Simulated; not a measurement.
Compare A (`CC(=O)CC=O`) with its isomer B (`C=CCC(=O)O`).

Calculated with an electronic-structure code (gas phase, PBE0-D4/def2-TZVP geometries, no zero-point term in ΔE). CCSD(T)/CBS is the MP2 limit (def2-TZVPP, def2-QZVPP) plus CCSD(T) − MP2 in def2-TZVPP, frozen cores. Functionals use def2-TZVPP. Each species was taken in one conformer, which may not be the lowest.

(1) Which is lower in electronic energy at CCSD(T)/CBS, and by how much? (Estimate.)

(2) Give E(B) − E(A) in kcal/mol with ωB97M-V, r2SCAN-D4, MP2/def2-TZVPP, PBE0-D4, CCSD(T)/def2-TZVPP, CCSD/def2-TZVPP, B2PLYP. (An estimate is asked.)

(3) Does the order hold for the free energy at 298.15 K (harmonic terms from PBE0-D4)? (Estimate.)

Largest T1 diagnostic: 0.015.

Answers

(1) Computed: B, by 9.1 kcal/mol.

(2) The calculation gave: ωB97M-V -8.7, r2SCAN-D4 -8.0, MP2/def2-TZVPP -8.8, PBE0-D4 -8.4, CCSD(T)/def2-TZVPP -8.5, CCSD/def2-TZVPP -8.5, B2PLYP -7.9. None reverses the order clearly.

(3) Computed: Yes: G(B) − G(A) = -7.3 kcal/mol, for one conformer each. Modes under 60 cm⁻¹, often nearly free rotors, make the harmonic entropy too high.

Leaving LDA and LC-ωPBE aside and taking each functional with its dispersion term where it has one, the values, not all of them listed here, spread over 3.2 kcal/mol, from r2SCAN0-D4 to revPBE-D4. LDA lies −3.9 kcal/mol from PBE without D4. From BLYP to BHLYP (50 % exact exchange), in def2-TZVPP and without D4, E(B) − E(A) moves by −2.3 kcal/mol.

Wall-clock times of runs on species here (12 atoms): LC-wPBE/def2-TZVPP single point, 1.5 s; r2SCAN-D4/def2-TZVPP single point (2 runs), 2.6 to 4.8 s each; wB97M-V/def2-TZVPP single point (2 runs), 5.5 to 11 s each; CCSD(T)/def2-TZVPP single point (2 runs), 67 s to 4.4 min each. They ran on 4 threads of Arm Neoverse V1 or Intel Xeon 6975P-C. The hosts were shared with other jobs. The program was a development build.
